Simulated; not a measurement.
`N=CCF` + `O=CO` → `O=COCF` + `C=N`  (substitution at a C–C bond)

Calculated with an electronic-structure code (gas phase, PBE0-D4/def2-TZVP geometries, no zero-point term in ΔE). CCSD(T)/CBS is the MP2 limit (def2-TZVPP, def2-QZVPP) plus CCSD(T) − MP2 in def2-TZVPP, frozen cores. This one scheme is used for every species. Functionals use def2-TZVPP. B3LYP here is the variant with VWN-RPA as its local correlation; programs differ in this. One conformer a species, not always the lowest.

```tsv
level	ΔE (kcal/mol)	difference from CCSD(T)/CBS
r2SCAN-D4	10.9	0.8
PBE0-D4	11.3	1.2
B3LYP-D4	10.0	-0.1
ωB97X-V	9.8	-0.3
ωB97M-V	10.3	0.2
B2PLYP	9.9	-0.2
PBE	11.4	1.3
r2SCAN	10.9	0.8
HF/CBS(def2)	8.3	-1.8
CCSD/CBS(def2)	10.2	0.1
CCSD(T)/CBS	10.1	0
```

Largest T1 diagnostic among the species: 0.016.

In def2-TZVPP, CCSD(T) changes the Hartree–Fock value by +0.9 kcal/mol (the triples alone add −0.1 kcal/mol) and MP2 changes it by +1.9 kcal/mol.

CCSD(T)/CBS has its own doubt, a few kJ/mol and more with outer-core shells, so smaller differences from it don't rank the levels.

Wall-clock times of runs on species here (5 to 8 atoms): PBE0-D4/def2-TZVPP single point (4 runs), 0.8 to 2.3 s each; PBE0-D4/def2-TZVP vibrational analysis (3 runs), 11 to 74 s each. They ran on 2 threads of various AMD EPYC and Arm Neoverse processors (where recorded). Some hosts were shared, so the times are rough. The program was a development build.
